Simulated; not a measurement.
Born–Oppenheimer molecular dynamics of CH₅B (7 atoms, charge 0, multiplicity 1). It goes on from the last frame of an earlier run, with new velocities.

Method: RKS B3LYP/def2-SVP.

```yaml
ensemble: NVE (velocity Verlet)
time_step: 0.25 fs
steps_asked: 100
starting_velocities_drawn_for: 1500 K
seed: 901507
```

First frame:

```xyz
7
Properties=species:S:1:pos:R:3
B 0.009 -0.010 0.018
C -0.011 -0.046 1.565
H -0.926 -0.517 2.004
H 0.892 -0.556 1.965
H -0.021 0.992 1.939
H 1.047 -0.334 -0.565
H -1.026 0.334 -0.540
```

Problem. What does the run give?

Solution. All steps were run.

- steps done: 100
- time covered: 25 fs
- mean temperature over the second half: 912 K
- spread of the potential energy over the second half: 20.9 meV per atom
- mean potential energy of the second half above the start: 54.5 meV per atom

The conserved energy stayed within 0.41 meV per atom of its start (net change 0.35 meV per atom), so the integration is sound. A run of 0.025 ps of so small a system gives no equilibrium averages.

Problem. What happens to the structure?

Solution. The same pairs are bonded in the first frame and the last. Pairs count as bonded within 1.25 times the sum of covalent radii (0.12 Å more for H–H). The details hang on the random start.

Problem. How do temperature and energy run in time?

Solution. 
```csv
time (fs),T (K),potential energy less start (eV),conserved less start (meV/atom)
0,1500,0.000,0.00
0.75,1356,0.093,0.00
1.5,987,0.333,0.19
2.25,672,0.538,0.39
3,682,0.531,0.33
3.75,934,0.366,0.11
4.5,1124,0.243,0.02
5.25,1091,0.265,0.08
6,893,0.393,0.18
6.75,668,0.539,0.26
7.5,530,0.629,0.30
8.25,542,0.621,0.30
9,709,0.513,0.27
9.75,983,0.336,0.20
10.5,1260,0.156,0.10
11.25,1401,0.064,0.01
12,1295,0.132,0.03
12.75,1000,0.325,0.20
13.5,778,0.469,0.36
14.25,839,0.429,0.28
15,1074,0.276,0.09
15.75,1219,0.182,0.03
16.5,1153,0.225,0.09
17.25,940,0.363,0.19
18,705,0.515,0.26
18.75,548,0.617,0.29
19.5,519,0.636,0.29
20.25,624,0.568,0.27
21,835,0.431,0.22
21.75,1076,0.275,0.14
22.5,1232,0.174,0.05
23.25,1194,0.198,0.05
24,976,0.340,0.18
24.75,778,0.469,0.33
```

Run time: 41 s on 1 thread of AMD EPYC 9R45 96-Core Processor (Zen 5) (shared host), peak memory 0.1 GiB.
